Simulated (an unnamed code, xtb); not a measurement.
## Loss of CH3F: C4H9F → C3H6 + CH3F

Species: C4H9F (2-fluorobutane) `CCC(C)F`, singlet; C3H6 (propene) `C=CC`, singlet; CH3F (fluoromethane) `CF`, singlet. 

Shapes, held fixed at every level: PBE0-D4/def2-TZVP. Flexible molecules stand in one conformer, not always the lowest. Programs: unnamed code, xtb 6.7.1. The zero-point and thermal change to 298 K, harmonic and unscaled (PBE0-D4/def2-TZVP), is -10.2 kJ/mol.

```json
{"level": "GFN1-xTB", "kind": "semi-empirical", "ΔH(298 K) (kJ/mol)": "+138.0", "less CCSD(T)/CBS estimate": "+17.6", "core time (sum over the molecules)": "–"}
{"level": "HF/def2-TZVPP", "kind": "Hartree–Fock", "ΔH(298 K) (kJ/mol)": "+93.5", "less CCSD(T)/CBS estimate": "-26.9", "core time (sum over the molecules)": "–"}
{"level": "SPW92/def2-TZVPP", "kind": "LDA", "ΔH(298 K) (kJ/mol)": "+164.2", "less CCSD(T)/CBS estimate": "+43.8", "core time (sum over the molecules)": "8.1 s"}
{"level": "r2SCAN-D4/def2-TZVPP", "kind": "meta-GGA", "ΔH(298 K) (kJ/mol)": "+128.6", "less CCSD(T)/CBS estimate": "+8.2", "core time (sum over the molecules)": "28 s"}
{"level": "B3LYP-D4/def2-TZVPP", "kind": "global hybrid", "ΔH(298 K) (kJ/mol)": "+109.3", "less CCSD(T)/CBS estimate": "-11.1", "core time (sum over the molecules)": "27 s"}
{"level": "r2SCAN0-D4/def2-TZVPP", "kind": "global hybrid", "ΔH(298 K) (kJ/mol)": "+135.8", "less CCSD(T)/CBS estimate": "+15.4", "core time (sum over the molecules)": "28 s"}
{"level": "wB97M-V/def2-TZVPP", "kind": "range-separated hybrid", "ΔH(298 K) (kJ/mol)": "+125.6", "less CCSD(T)/CBS estimate": "+5.2", "core time (sum over the molecules)": "66 s"}
{"level": "CCSD(T)/def2-TZVPP", "kind": "coupled cluster or CI", "ΔH(298 K) (kJ/mol)": "+119.1", "less CCSD(T)/CBS estimate": "-1.3", "core time (sum over the molecules)": "22 min"}
{"level": "CCSD(T)/CBS estimate", "kind": "coupled cluster or CI", "ΔH(298 K) (kJ/mol)": "+120.4", "less CCSD(T)/CBS estimate": "0.0", "core time (sum over the molecules)": "25 min"}
```

The highest level, CCSD(T)/CBS estimate, gives ΔH(298 K) = +120.4 kJ/mol; the levels span +93.5 to +164.2. The column of differences is taken from that level and isn't an error. No measured value is set beside it here. The CBS estimate extrapolates MP2 from def2-TZVPP and def2-QZVPP and adds CCSD(T) − MP2 in the triple-zeta set, cores frozen. Core time is wall time times threads, on shared x86 and Arm servers, and rough.

Timing, on AMD EPYC 7R43 (Zen 3) or Arm Neoverse V2 (where recorded). For example: r2SCAN0-D4/def2-TZVPP single point in the unnamed code (3 runs, 5 to 14 atoms), 1.2 to 5.5 s each on 2 to 4 threads; wB97M-V/def2-TZVPP single point in the unnamed code (3 runs, 5 to 14 atoms), 2.5 to 14 s each on 2 to 4 threads; PBE0-D4/def2-TZVP vibrational analysis in the unnamed code (3 runs, 5 to 14 atoms), 7.5 s to 3.2 min each on 2 to 4 threads. The times give a sense of scale, and aren't a controlled comparison. Some hosts were shared, and the unnamed code was a development build.
